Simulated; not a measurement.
Input file for the program: U-r2SCAN/cc-pVTZ on C3H6 (SMILES C=CC), a point of a bond scan (R = 1.203 Å).

Input:
```yaml
crystal:
  periodic: [false, false, false]
  atoms:
    - {symbol: C, position_ang: [1.24573912, 0.07050533, -0.34899722]}
    - {symbol: C, position_ang: [0.18042594, -0.14572451, 0.41167874]}
    - {symbol: C, position_ang: [-1.23906638, 0.05241166, -0.01610305]}
    - {symbol: H, position_ang: [1.15026196, 0.41909480, -1.37155514]}
    - {symbol: H, position_ang: [2.25010918, -0.09216646, 0.02031564]}
    - {symbol: H, position_ang: [0.32690939, -0.49504454, 1.43066972]}
    - {symbol: H, position_ang: [-1.79366823, 0.85482322, 0.68853901]}
    - {symbol: H, position_ang: [-1.30037968, 0.40264128, -1.04736228]}
    - {symbol: H, position_ang: [-1.80624305, -0.87955666, 0.06398058]}
basis:
  gaussian:
    orbitals: cc-pVTZ
hamiltonian:
  xc: {name: r2SCAN}
magnetization: {spin_polarized: true, initial_magnetization: 0}
```

It printed:

```
WARN dft: RAYON_NUM_THREADS=2 ignored (pool sized by the plan → 2); use --threads N
Functional definition: r2SCAN
integrals: 0.06 GiB planned
852 factors; their error is unknown
mean field: 0.77 GiB planned
mean field evaluation 1: about -3198.2821 eV, gradient 4.3e1 eV
mean field evaluation 2: about -3192.5261 eV, gradient 5.3e1 eV
mean field evaluation 4: about -3207.1095 eV, gradient 4.8e0 eV
mean field evaluation 8: about -3207.2273 eV, gradient 8.4e-2 eV
mean field evaluation 16: about -3207.2088 eV, gradient 8.6e-5 eV
mean field -3207.20882526 eV, -117.8627504039 hartree, gradient 8.6e-5 eV, S^2 0.000000; 0 other end points of the search recorded, 0 dependent functions left out
reference -3207.20883683 eV, -117.8627508291 hartree; 12, 12 occupied and 162, 162 virtual orbitals, 852 factors
Total energy: -3207.20883683 eV, -117.8627508291 hartree
```

Self-consistency was reached.

Cost: about 4 core-seconds (a rough figure).
